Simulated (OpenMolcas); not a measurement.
# B97-2/ANO-R2 (DKH3, RICD fitting) run of C2H3ClF2 (1-chloro-1,1-difluoroethane)

What is the energy change on altering one bond length of C2H3ClF2 (1-chloro-1,1-difluoroethane) at B97-2/ANO-R2 (DKH3, RICD fitting)? 

The calculation is run with OpenMolcas 26.06.

### 1 The molecule

C2H3ClF2: 8 atoms, total charge 0, spin state singlet. As SMILES, `CC(F)(F)Cl`. The coordinates come from a GFN2-xTB relaxation.

Bond lengths: C1–C2 1.508 Å, C2–F3 1.347 Å, C2–F4 1.346 Å, C2–Cl5 1.793 Å, C1–H6 1.086 Å, C1–H7 1.089 Å, C1–H8 1.086 Å. Some angles: C1–C2–F3 111.6°, C1–C2–F4 111.6°, C1–C2–Cl5 112.0°, F3–C2–F4 105.6°, F3–C2–Cl5 107.8°, F4–C2–Cl5 107.9°, C2–C1–H6 109.5°, C2–C1–H7 108.7°, C2–C1–H8 109.5°, H6–C1–H7 109.6°.

### 2 The energy at B97-2/ANO-R2 (DKH3, RICD fitting)

Contents of job.input:

```
&GATEWAY
  Coord
  8
  bohr
  C     -1.13128454    -0.58371750     0.91217080
  C      0.99142591     0.34041526    -0.74897405
  F      3.25815240     0.02426408     0.36632341
  F      1.11346443    -0.96723742    -2.92765820
  Cl     0.66299151     3.62247270    -1.52092717
  H     -1.13941037     0.47859204     2.66804762
  H     -0.83463534    -2.57987300     1.31284943
  H     -2.92070401    -0.33493506    -0.06185074
  Basis
  ANO-R2
  Group
  NoSym
  RICD

&SEWARD
  Relativistic
  R03O02
  Expert

&SCF
  KSDFT
  HYB_GGA_XC_B97_2
  PrOrbitals
  0
```

On the command line:

```bash
$ export MOLCAS_MEM=1860
$ pymolcas job.input > job.log
```

The program printed:

```text
--- Start Module: gateway ---
[...]
--- Stop Module: gateway /rc=_RC_ALL_IS_WELL_ ---
[...]
--- Start Module: seward ---
[...]
 ###    WARNING:  EXPERT option is ON!                                       ###
 ###############################################################################
               SEWARD will generate:
[...]
      Basis functions          213
--- Stop Module: seward /rc=_RC_ALL_IS_WELL_ ---
[...]
--- Start Module: scf ---
[...]
       Convergence after  12 Iterations
[...]
::    Total KS-DFT energy                            -739.6313348300
[...]
      Total spin, S                                     0.0000000000
[...]
      Total electronic charge=   50.000000
      Total            charge=   -0.000000
[...]
      Dipole Moment (debye):
      Origin of the operator (angstrom)=    0.5273    0.5471   -0.5077
                   X= -1.6672E+00               Y= -7.0329E-01               Z=  1.2913E+00           Total=  2.2230E+00
      Quadrupole Moment (debye*angstrom):
[...]
--- Stop Module: scf /rc=_RC_ALL_IS_WELL_ ---
[...]
```

Run time: 84 s. Hardware: 1 thread of Arm Neoverse V1, shared host; peak memory 0.34 GiB.

### 3 The distorted shape at the same level

Contents of job.input:

```
>>> EXPORT MOLCAS_PRINT=2
&gateway
coord
8
bohr
C     -2.19265300    -1.04578956     1.74275457
C      0.99142591     0.34041526    -0.74897405
F      3.25815240     0.02426408     0.36632341
F      1.11346443    -0.96723742    -2.92765820
Cl     0.66299151     3.62247270    -1.52092717
H     -2.20077882     0.01651999     3.49863139
H     -1.89600379    -3.04194506     2.14343320
H     -3.98207246    -0.79700711     0.76873303
basis = ANO-R2
group = NoSym
ricd
&seward
relativistic = R03O02
expert
&scf
ksdft = HYB_GGA_XC_B97_2
prorbitals = 0
```

On the command line:

```bash
$ export MOLCAS_MEM=1860
$ pymolcas job.input > job.log
```

The program printed:

```text
--- Start Module: gateway ---
[...]
--- Stop Module: gateway /rc=_RC_ALL_IS_WELL_ ---
[...]
--- Start Module: seward ---
[...]
 ###    WARNING:  EXPERT option is ON!                                       ###
 ###############################################################################
               SEWARD will generate:
[...]
      Basis functions          213
--- Stop Module: seward /rc=_RC_ALL_IS_WELL_ ---
[...]
--- Start Module: scf ---
[...]
       Convergence after  13 Iterations
[...]
::    Total KS-DFT energy                            -739.5296945422
[...]
      Total spin, S                                     0.0000000000
[...]
      Total electronic charge=   50.000000
      Total            charge=   -0.000000
[...]
      Dipole Moment (debye):
      Origin of the operator (angstrom)=    0.4429    0.5104   -0.4417
                   X= -1.6860E+00               Y= -6.6242E-01               Z=  1.2914E+00           Total=  2.2247E+00
      Quadrupole Moment (debye*angstrom):
[...]
--- Stop Module: scf /rc=_RC_ALL_IS_WELL_ ---
[...]
```

Wall time 90 s (1 thread of Arm Neoverse V1, shared host); peak memory 0.34 GiB.

### 4 Results

Level: B97-2/ANO-R2 (DKH3, RICD fitting).

```
                                                         quantity          value
                                        first shape: total energy  -739.63133 Eh
                                       first shape: dipole moment         2.22 D
                                         first shape: HOMO energy       -9.01 eV
                                         first shape: LUMO energy        0.28 eV
                                       first shape: HOMO–LUMO gap        9.30 eV
                                    distorted shape: total energy  -739.52969 Eh
                                   distorted shape: dipole moment         2.22 D
                                     distorted shape: HOMO energy       -8.09 eV
                                     distorted shape: LUMO energy       -2.02 eV
                                   distorted shape: HOMO–LUMO gap        6.07 eV
energy change with the C1–C2 bond stretched from 1.508 to 2.262 Å       2.766 eV
```

What this shows: With the C1–C2 bond stretched from 1.508 to 2.262 Å the energy rises by 2.77 eV (64 kcal/mol). The first shape isn't relaxed at this level, so the change isn't measured from a minimum. Mulliken charges (first shape) run from -0.15 on F3 to +0.28 on C2.
